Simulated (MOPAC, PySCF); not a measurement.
C4H6, SMILES `C1=CC1C`, neutral singlet in the gas phase. 

Cartesian coordinates (Å):
```xyz
10

C     -1.2709    -0.1374    -0.1638
C      0.1117    -0.2564     0.4436
C      1.1514     0.8166     0.2732
C      1.3552    -0.2629    -0.4020
H     -1.2403     0.4456    -1.0866
H     -1.6851    -1.1220    -0.3985
H     -1.9637     0.3542     0.5249
H      0.1262    -0.8333     1.3703
H      1.4597     1.8118     0.5414
H      1.9558    -0.8162    -1.1024
```
Charge 0, spin multiplicity 1.

All levels are single points at this geometry (B3LYP-D3(BJ)/def2-TZVP); Pople sets use spherical d functions. Orbital energies aren't observables, and empty levels follow the basis.

| level | HOMO (eV) | LUMO (eV) | gap (eV) | dipole (D) | vertical IE, Delta-SCF (eV) |
|---|---|---|---|---|---|
| B3LYP-D3(BJ)/def2-TZVP in PySCF | -7.01 | -0.13 | 6.88 | 0.36 | – |
| B3LYP/3-21G in PySCF | -6.83 | 0.52 | 7.36 | 0.42 | – |
| B3LYP/6-311+G** in PySCF | -7.03 | -0.27 | 6.76 | 0.34 | – |
| PBE/6-31G* in PySCF | -5.77 | -0.41 | 5.37 | 0.39 | 9.29 |
| HF/STO-3G in PySCF | -8.25 | 8.93 | 17.17 | 0.45 | – |
| PM3 in MOPAC | -10.20 | 1.06 | 11.26 | 0.33 | – |
